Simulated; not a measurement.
Starting geometry of a relaxation: [CH3O]+ (intended: SMILES C=[OH+]), every atom displaced at random, sigma 0.10 A.

```xyz
5

C     -0.2264     0.0729    -0.0112
O      0.6643    -0.3916    -0.0386
H     -1.4105    -0.7794     0.0950
H     -0.4524     1.1160    -0.0979
H      1.4250    -0.0180     0.0528
```
Charge +1, spin multiplicity 1.

Question: Does this structure survive relaxation with PBE-D3(BJ)/def2-TZVP, restricted, and what comes out?

Answer: After 9 energy evaluations the energy has fallen by 5.28 eV and the intended bonds are there. Against the start: Newly counted as bonds: C1–H3 (1.46 → 1.10 Å). The end point (Cs): minimum.

Final geometry:
```xyz
5

C     -0.4113     0.0218    -0.0010
O      0.7049    -0.5480     0.0408
H     -1.2840    -0.6436     0.0515
H     -0.5043     1.1157    -0.0846
H      1.4948     0.0540    -0.0066
```

Bonds are judged by distance (1.2 times the sum of covalent radii, 1.32 for bridging hydrogen, 1.5 where pieces are held stiffly; atoms across a flat four-ring of two O, N, S or halogen bridges, and doubly bridged s-block atoms, are not joined).
